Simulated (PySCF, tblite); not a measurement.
# CH5N: deprotonation, part 3 of 3

tblite 0.8.0 and PySCF 2.14.0. Atoms count from 0. The steps go on from the part before.

## 18. Deprotonation: CCSD(T)/ma-def2-TZVP

This step combines the energies above: geometries from PBE0-D3(BJ)/ma-def2-SVP, zero-point and thermal terms from PBE0-D3(BJ)/ma-def2-SVP.

Job settings and geometry (Å):

```
{"job": {"kind": "ac", "geom": {"xc": "PBE0", "basis": "ma-def2-SVP", "d3": "d3bj", "grid": 1}, "hess": 1, "level": {"xc": "CCSD(T)", "basis": "ma-def2-TZVP"}}, "charge": 0, "multiplicity": 1}
C     -0.558031     0.092970    -0.035282
N      0.861019    -0.071886    -0.267888
H     -1.123652    -0.589206    -0.689083
H     -0.862992     1.115164    -0.308936
H     -0.896913    -0.087255     1.005403
H      1.172140    -1.015724    -0.055499
H      1.413930     0.565553     0.298370
```

Output (the driver's rows laid out field by field):

```text
deprotonation site by site, CCSD(T)/ma-def2-TZVP // PBE0-D3(BJ)/ma-def2-SVP

row 1
  formula                 CH4N
  charge                  -1
  multiplicity            1
  smiles                  C[NH-]
  kept                    yes
  pieces                  1
  point_group             Cs
  atom                    1
  element                 N
  electronic              1727.94
  enthalpy                1688.21
  free_energy             1656.91
  share_gas               1.0

row 2
  formula                 CH4N
  charge                  -1
  multiplicity            1
  smiles                  [CH2-]N
  kept                    yes
  pieces                  1
  point_group             C1
  atom                    0
  element                 C
  electronic              1790.23
  enthalpy                1753.77
  free_energy             1722.2
  share_gas               3.645e-12
```

Wall time 82 s (1 thread of Arm Neoverse N1, shared host); peak memory 0.71 GiB.

Energy needed to remove a proton (kJ/mol, gas phase, 298 K for the thermal columns):

```tsv
site	product	electronic	enthalpy	free energy
N1	C[NH-]	1727.9	1688.2	1656.9
C0	[CH2-]N	1790.2	1753.8	1722.2
```

## 19. Single point (CH₅N): wavefunction

Geometry: PBE0-D3(BJ)/ma-def2-SVP.

Job settings and geometry (Å):

```
{"job": {"kind": "sp", "xc": "MP2", "basis": "ma-def2-TZVP", "grid": 2}, "charge": 0, "multiplicity": 1}
C     -0.558031     0.092970    -0.035282
N      0.861019    -0.071886    -0.267888
H     -1.123652    -0.589206    -0.689083
H     -0.862992     1.115164    -0.308936
H     -0.896913    -0.087255     1.005403
H      1.172140    -1.015724    -0.055499
H      1.413930     0.565553     0.298370
```

Level: wavefunction single point, frozen core, gas phase.

Output:

```text
final grid: 49064 points
cycle   1  E = -95.2318841823  dE =  3.755e-02  |g| = 2.767e-01  |ddm| = 1.549e+00
cycle   2  E = -95.2522464170  dE = -2.036e-02  |g| = 8.374e-02  |ddm| = 2.882e-01
cycle   3  E = -95.2539252623  dE = -1.679e-03  |g| = 3.047e-02  |ddm| = 7.246e-02
cycle   4  E = -95.2541825309  dE = -2.573e-04  |g| = 6.268e-03  |ddm| = 2.226e-02
cycle   5  E = -95.2541970331  dE = -1.450e-05  |g| = 1.744e-03  |ddm| = 7.628e-03
cycle   6  E = -95.2541987906  dE = -1.757e-06  |g| = 6.169e-04  |ddm| = 3.022e-03
cycle   7  E = -95.2541990609  dE = -2.703e-07  |g| = 1.961e-04  |ddm| = 1.278e-03
cycle   8  E = -95.2541991008  dE = -3.989e-08  |g| = 3.828e-05  |ddm| = 5.375e-04
cycle   9  E = -95.2541991022  dE = -1.403e-09  |g| = 8.190e-06  |ddm| = 1.466e-04
converged SCF energy = -95.2541991022
E(HF, exact integrals) = -95.2542134103
E(MP2) = -95.6444106903
```

Wall time 2.1 s (1 thread of Arm Neoverse N1, shared host).

## 20. Single point (CH4N−, C[NH-], multiplicity 1): wavefunction

Geometry: PBE0-D3(BJ)/ma-def2-SVP.

Job settings and geometry (Å):

```
{"job": {"kind": "sp", "xc": "MP2", "basis": "ma-def2-TZVP", "grid": 2}, "charge": -1, "multiplicity": 1}
C     -0.494782     0.077713    -0.005335
N      0.894105    -0.174199    -0.127250
H     -1.072482    -0.868147    -0.128204
H     -0.984276     0.781142    -0.761910
H     -0.881522     0.489815     0.988373
H      1.379918     0.722440    -0.004925
```

Level: wavefunction single point, frozen core, gas phase.

Output:

```text
final grid: 43688 points
cycle   1  E = -94.5119591856  dE = -4.395e-02  |g| = 4.980e-01  |ddm| = 1.550e+00
cycle   2  E = -94.5499300525  dE = -3.797e-02  |g| = 3.801e-01  |ddm| = 1.013e+00
cycle   3  E = -94.5814534833  dE = -3.152e-02  |g| = 3.274e-02  |ddm| = 3.679e-01
cycle   4  E = -94.5819786123  dE = -5.251e-04  |g| = 8.124e-03  |ddm| = 7.482e-02
cycle   5  E = -94.5820225104  dE = -4.390e-05  |g| = 2.888e-03  |ddm| = 1.873e-02
cycle   6  E = -94.5820284401  dE = -5.930e-06  |g| = 1.004e-03  |ddm| = 5.755e-03
cycle   7  E = -94.5820297857  dE = -1.346e-06  |g| = 3.710e-04  |ddm| = 3.802e-03
cycle   8  E = -94.5820299947  dE = -2.090e-07  |g| = 1.128e-04  |ddm| = 2.073e-03
cycle   9  E = -94.5820300149  dE = -2.018e-08  |g| = 2.871e-05  |ddm| = 7.448e-04
cycle  10  E = -94.5820300160  dE = -1.177e-09  |g| = 6.378e-06  |ddm| = 1.298e-04
converged SCF energy = -94.5820300160
E(HF, exact integrals) = -94.5820534612
E(MP2) = -94.9906341973
```

Run time: 1.7 s. Hardware: 1 thread of Arm Neoverse N1, shared host.

## 21. Single point (CH4N−, [CH2-]N, multiplicity 1): wavefunction

Geometry: PBE0-D3(BJ)/ma-def2-SVP.

Job settings and geometry (Å):

```
{"job": {"kind": "sp", "xc": "MP2", "basis": "ma-def2-TZVP", "grid": 2}, "charge": -1, "multiplicity": 1}
C     -0.576842    -0.005254     0.161380
N      0.842782    -0.168412    -0.210691
H     -1.126892     0.480505    -0.674332
H     -0.712553     0.634164     1.070043
H      1.253578    -0.965840     0.264494
H      1.457762     0.630833    -0.017209
```

Level: wavefunction single point, frozen core, gas phase.

Output:

```text
final grid: 43688 points
cycle   1  E = -94.5105323476  dE = -2.982e-02  |g| = 3.642e-01  |ddm| = 1.608e+00
cycle   2  E = -94.5460329355  dE = -3.550e-02  |g| = 2.157e-01  |ddm| = 7.919e-01
cycle   3  E = -94.5575189935  dE = -1.149e-02  |g| = 3.570e-02  |ddm| = 2.289e-01
cycle   4  E = -94.5583687425  dE = -8.497e-04  |g| = 1.197e-02  |ddm| = 9.982e-02
cycle   5  E = -94.5585351198  dE = -1.664e-04  |g| = 5.862e-03  |ddm| = 6.422e-02
cycle   6  E = -94.5585780286  dE = -4.291e-05  |g| = 2.532e-03  |ddm| = 4.075e-02
cycle   7  E = -94.5585941410  dE = -1.611e-05  |g| = 9.820e-04  |ddm| = 4.129e-02
cycle   8  E = -94.5585965101  dE = -2.369e-06  |g| = 2.965e-04  |ddm| = 2.245e-02
cycle   9  E = -94.5585968392  dE = -3.291e-07  |g| = 1.232e-04  |ddm| = 1.042e-02
cycle  10  E = -94.5585968979  dE = -5.877e-08  |g| = 4.365e-05  |ddm| = 4.893e-03
cycle  11  E = -94.5585969040  dE = -6.108e-09  |g| = 1.384e-05  |ddm| = 1.461e-03
converged SCF energy = -94.5585969040
E(HF, exact integrals) = -94.5586180545
E(MP2) = -94.9662106183
```

It took 1.7 s on 1 thread of Arm Neoverse N1, shared host.

## 22. Deprotonation: MP2/ma-def2-TZVP

This step combines the energies above: geometries from PBE0-D3(BJ)/ma-def2-SVP, zero-point and thermal terms from PBE0-D3(BJ)/ma-def2-SVP.

Job settings and geometry (Å):

```
{"job": {"kind": "ac", "geom": {"xc": "PBE0", "basis": "ma-def2-SVP", "d3": "d3bj", "grid": 1}, "hess": 1, "level": {"xc": "MP2", "basis": "ma-def2-TZVP"}}, "charge": 0, "multiplicity": 1}
C     -0.558031     0.092970    -0.035282
N      0.861019    -0.071886    -0.267888
H     -1.123652    -0.589206    -0.689083
H     -0.862992     1.115164    -0.308936
H     -0.896913    -0.087255     1.005403
H      1.172140    -1.015724    -0.055499
H      1.413930     0.565553     0.298370
```

Output (the driver's rows laid out field by field):

```text
deprotonation site by site, MP2/ma-def2-TZVP // PBE0-D3(BJ)/ma-def2-SVP

row 1
  formula                 CH4N
  charge                  -1
  multiplicity            1
  smiles                  C[NH-]
  kept                    yes
  pieces                  1
  point_group             Cs
  atom                    1
  element                 N
  electronic              1716.49
  enthalpy                1676.76
  free_energy             1645.46
  share_gas               1.0

row 2
  formula                 CH4N
  charge                  -1
  multiplicity            1
  smiles                  [CH2-]N
  kept                    yes
  pieces                  1
  point_group             C1
  atom                    0
  element                 C
  electronic              1780.61
  enthalpy                1744.15
  free_energy             1712.59
  share_gas               1.735e-12
```

Wall time 5.8 s (1 thread of Arm Neoverse N1, shared host).

Energy needed to remove a proton (kJ/mol, gas phase, 298 K for the thermal columns):

```tsv
site	product	electronic	enthalpy	free energy
N1	C[NH-]	1716.5	1676.8	1645.5
C0	[CH2-]N	1780.6	1744.2	1712.6
```

## 23. Single point (CH₅N): HF/ma-def2-TZVP

Geometry: PBE0-D3(BJ)/ma-def2-SVP.

Job settings and geometry (Å):

```
{"job": {"kind": "sp", "xc": "HF", "basis": "ma-def2-TZVP", "grid": 2}, "charge": 0, "multiplicity": 1}
C     -0.558031     0.092970    -0.035282
N      0.861019    -0.071886    -0.267888
H     -1.123652    -0.589206    -0.689083
H     -0.862992     1.115164    -0.308936
H     -0.896913    -0.087255     1.005403
H      1.172140    -1.015724    -0.055499
H      1.413930     0.565553     0.298370
```

Output:

```text
final grid: 49064 points
cycle   1  E = -95.2318841823  dE =  3.755e-02  |g| = 2.767e-01  |ddm| = 1.549e+00
cycle   2  E = -95.2522464170  dE = -2.036e-02  |g| = 8.374e-02  |ddm| = 2.882e-01
cycle   3  E = -95.2539252623  dE = -1.679e-03  |g| = 3.047e-02  |ddm| = 7.246e-02
cycle   4  E = -95.2541825309  dE = -2.573e-04  |g| = 6.268e-03  |ddm| = 2.226e-02
cycle   5  E = -95.2541970331  dE = -1.450e-05  |g| = 1.744e-03  |ddm| = 7.628e-03
cycle   6  E = -95.2541987906  dE = -1.757e-06  |g| = 6.169e-04  |ddm| = 3.022e-03
cycle   7  E = -95.2541990609  dE = -2.703e-07  |g| = 1.961e-04  |ddm| = 1.278e-03
cycle   8  E = -95.2541991008  dE = -3.989e-08  |g| = 3.828e-05  |ddm| = 5.375e-04
cycle   9  E = -95.2541991022  dE = -1.403e-09  |g| = 8.190e-06  |ddm| = 1.466e-04
converged SCF energy = -95.2541991022
```

Run time: 0.5 s. Hardware: 1 thread of Arm Neoverse N1, shared host.

## 24. Single point (CH4N−, C[NH-], multiplicity 1): HF/ma-def2-TZVP

Geometry: PBE0-D3(BJ)/ma-def2-SVP.

Job settings and geometry (Å):

```
{"job": {"kind": "sp", "xc": "HF", "basis": "ma-def2-TZVP", "grid": 2}, "charge": -1, "multiplicity": 1}
C     -0.494782     0.077713    -0.005335
N      0.894105    -0.174199    -0.127250
H     -1.072482    -0.868147    -0.128204
H     -0.984276     0.781142    -0.761910
H     -0.881522     0.489815     0.988373
H      1.379918     0.722440    -0.004925
```

Output:

```text
final grid: 43688 points
cycle   1  E = -94.5119591856  dE = -4.395e-02  |g| = 4.980e-01  |ddm| = 1.550e+00
cycle   2  E = -94.5499300525  dE = -3.797e-02  |g| = 3.801e-01  |ddm| = 1.013e+00
cycle   3  E = -94.5814534833  dE = -3.152e-02  |g| = 3.274e-02  |ddm| = 3.679e-01
cycle   4  E = -94.5819786123  dE = -5.251e-04  |g| = 8.124e-03  |ddm| = 7.482e-02
cycle   5  E = -94.5820225104  dE = -4.390e-05  |g| = 2.888e-03  |ddm| = 1.873e-02
cycle   6  E = -94.5820284401  dE = -5.930e-06  |g| = 1.004e-03  |ddm| = 5.755e-03
cycle   7  E = -94.5820297857  dE = -1.346e-06  |g| = 3.710e-04  |ddm| = 3.802e-03
cycle   8  E = -94.5820299947  dE = -2.090e-07  |g| = 1.128e-04  |ddm| = 2.073e-03
cycle   9  E = -94.5820300149  dE = -2.018e-08  |g| = 2.871e-05  |ddm| = 7.448e-04
cycle  10  E = -94.5820300160  dE = -1.177e-09  |g| = 6.378e-06  |ddm| = 1.298e-04
converged SCF energy = -94.5820300160
```

Wall time 0.42 s (1 thread of Arm Neoverse N1, shared host).

## 25. Single point (CH4N−, [CH2-]N, multiplicity 1): HF/ma-def2-TZVP

Geometry: PBE0-D3(BJ)/ma-def2-SVP.

Job settings and geometry (Å):

```
{"job": {"kind": "sp", "xc": "HF", "basis": "ma-def2-TZVP", "grid": 2}, "charge": -1, "multiplicity": 1}
C     -0.576842    -0.005254     0.161380
N      0.842782    -0.168412    -0.210691
H     -1.126892     0.480505    -0.674332
H     -0.712553     0.634164     1.070043
H      1.253578    -0.965840     0.264494
H      1.457762     0.630833    -0.017209
```

Output:

```text
final grid: 43688 points
cycle   1  E = -94.5105323476  dE = -2.982e-02  |g| = 3.642e-01  |ddm| = 1.608e+00
cycle   2  E = -94.5460329355  dE = -3.550e-02  |g| = 2.157e-01  |ddm| = 7.919e-01
cycle   3  E = -94.5575189935  dE = -1.149e-02  |g| = 3.570e-02  |ddm| = 2.289e-01
cycle   4  E = -94.5583687425  dE = -8.497e-04  |g| = 1.197e-02  |ddm| = 9.982e-02
cycle   5  E = -94.5585351198  dE = -1.664e-04  |g| = 5.862e-03  |ddm| = 6.422e-02
cycle   6  E = -94.5585780286  dE = -4.291e-05  |g| = 2.532e-03  |ddm| = 4.075e-02
cycle   7  E = -94.5585941410  dE = -1.611e-05  |g| = 9.820e-04  |ddm| = 4.129e-02
cycle   8  E = -94.5585965101  dE = -2.369e-06  |g| = 2.965e-04  |ddm| = 2.245e-02
cycle   9  E = -94.5585968392  dE = -3.291e-07  |g| = 1.232e-04  |ddm| = 1.042e-02
cycle  10  E = -94.5585968979  dE = -5.877e-08  |g| = 4.365e-05  |ddm| = 4.893e-03
cycle  11  E = -94.5585969040  dE = -6.108e-09  |g| = 1.384e-05  |ddm| = 1.461e-03
converged SCF energy = -94.5585969040
```

Wall time 0.43 s (1 thread of Arm Neoverse N1, shared host).

## 26. Deprotonation: HF/ma-def2-TZVP

This step combines the energies above: geometries from PBE0-D3(BJ)/ma-def2-SVP, zero-point and thermal terms from PBE0-D3(BJ)/ma-def2-SVP.

Job settings and geometry (Å):

```
{"job": {"kind": "ac", "geom": {"xc": "PBE0", "basis": "ma-def2-SVP", "d3": "d3bj", "grid": 1}, "hess": 1, "level": {"xc": "HF", "basis": "ma-def2-TZVP"}}, "charge": 0, "multiplicity": 1}
C     -0.558031     0.092970    -0.035282
N      0.861019    -0.071886    -0.267888
H     -1.123652    -0.589206    -0.689083
H     -0.862992     1.115164    -0.308936
H     -0.896913    -0.087255     1.005403
H      1.172140    -1.015724    -0.055499
H      1.413930     0.565553     0.298370
```

Output (the driver's rows laid out field by field):

```text
deprotonation site by site, HF/ma-def2-TZVP // PBE0-D3(BJ)/ma-def2-SVP

row 1
  formula                 CH4N
  charge                  -1
  multiplicity            1
  smiles                  C[NH-]
  kept                    yes
  pieces                  1
  point_group             Cs
  atom                    1
  element                 N
  electronic              1764.78
  enthalpy                1725.05
  free_energy             1693.75
  share_gas               1.0

row 2
  formula                 CH4N
  charge                  -1
  multiplicity            1
  smiles                  [CH2-]N
  kept                    yes
  pieces                  1
  point_group             C1
  atom                    0
  element                 C
  electronic              1826.3
  enthalpy                1789.84
  free_energy             1758.28
  share_gas               4.953e-12
```

It took 1.5 s on 1 thread of Arm Neoverse N1, shared host.

Energy needed to remove a proton (kJ/mol, gas phase, 298 K for the thermal columns):

```tsv
site	product	electronic	enthalpy	free energy
N1	C[NH-]	1764.8	1725.0	1693.8
C0	[CH2-]N	1826.3	1789.8	1758.3
```

## 27. Outcome

The summary covers parts 1 to 3.

| quantity | value |
| --- | --- |
| strongest single infrared mode (GFN2-xTB) | 916 cm⁻¹, 149 km/mol |
| zero-point energy (GFN2-xTB) | 39.2 kcal/mol |
| point group | Cs |
| rotational constants (main isotopes) | 103.42, 23.01, 22.05 GHz |
| ΔH of deprotonation, N1 (PBE0-D3(BJ)/ma-def2-TZVP) | 1688.0 kJ/mol |
| ΔH of deprotonation, C0 (PBE0-D3(BJ)/ma-def2-TZVP) | 1754.2 kJ/mol |
| ΔH of deprotonation, N1 (CCSD(T)/ma-def2-TZVP) | 1688.2 kJ/mol |
| ΔH of deprotonation, C0 (CCSD(T)/ma-def2-TZVP) | 1753.8 kJ/mol |
| ΔH of deprotonation, N1 (MP2/ma-def2-TZVP) | 1676.8 kJ/mol |
| ΔH of deprotonation, C0 (MP2/ma-def2-TZVP) | 1744.2 kJ/mol |
| ΔH of deprotonation, N1 (HF/ma-def2-TZVP) | 1725.0 kJ/mol |
| ΔH of deprotonation, C0 (HF/ma-def2-TZVP) | 1789.8 kJ/mol |

**Reading.** All 15 modes are real, so the xTB geometry is a minimum. The strongest single mode, at 916 cm⁻¹, is carried by H6, H5, N1, H4. GFN2-xTB is a fitted tight-binding method: band positions and strengths are rough. Its intensities can rank the bands wrongly. The optimisation took 2 steps and gained 0.014 eV; among the close pairs (by a distance rule), C0–H2 changed most, from 1.089 to 1.101 Å (PBE0/ma-def2-SVP). At PBE0-D3(BJ)/ma-def2-TZVP the ΔH of deprotonation runs from 1688.0 kJ/mol (N1) to 1754.2 kJ/mol (C0). At CCSD(T)/ma-def2-TZVP the ΔH of deprotonation runs from 1688.2 kJ/mol (N1) to 1753.8 kJ/mol (C0). At MP2/ma-def2-TZVP the ΔH of deprotonation runs from 1676.8 kJ/mol (N1) to 1744.2 kJ/mol (C0). At HF/ma-def2-TZVP the ΔH of deprotonation runs from 1725.0 kJ/mol (N1) to 1789.8 kJ/mol (C0).
